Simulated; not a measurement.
Results of LDA (PAW) for antiferromagnetic (type II) rock-salt MnO.

Numerical settings: plane-wave cutoff 520 eV, 14×14×14 k mesh, spin-polarised with opposed moments, scalar-relativistic PAW data made under PBE.

Cell (measured lattice, held fixed, which under LDA is stretched by a tension of about 14 GPa):

MnO is modelled in the cubic space group Fm-3m (No. 225), the rock salt structure, Pearson symbol cF8. Lattice parameters: a = 4.4400 Å, b = 4.4400 Å, c = 4.4400 Å, α = 90.00°, β = 90.00°, γ = 90.00°. Mn on 4a sees 6 O at 2.220 Å (octahedral). O on 4b is surrounded by 6 Mn at 2.220 Å (octahedral). (Neighbours: up to the widest gap in distance over summed covalent radii, below 1.35, at either atom; cation-cation and far metal-metal contacts left out.)
(The calculation used a cell of 4 atoms; values per cell refer to that cell.)

Question: Estimate the Voigt–Reuss–Hill bulk modulus, Voigt–Reuss–Hill shear modulus (Hill average), Young modulus and Poisson ratio that the calculation returns.

Answer: 
- Voigt–Reuss–Hill bulk modulus = 120 GPa
- Voigt–Reuss–Hill shear modulus (Hill average) = 23.4 GPa
- Young modulus = 65.9 GPa
- Poisson ratio = 0.408

Note: these moduli belong to the stretched cell, not to LDA's own equilibrium. Such a large tension softens the crystal markedly. The shear modulus is the mean of far-apart bounds (Reuss 7.9 GPa, Voigt 38.8 GPa), so it, the Young modulus and the Poisson ratio are only loosely defined.

Elastic constants are with the ions relaxed.

It cost very roughly 16 core-minutes of CPU time.
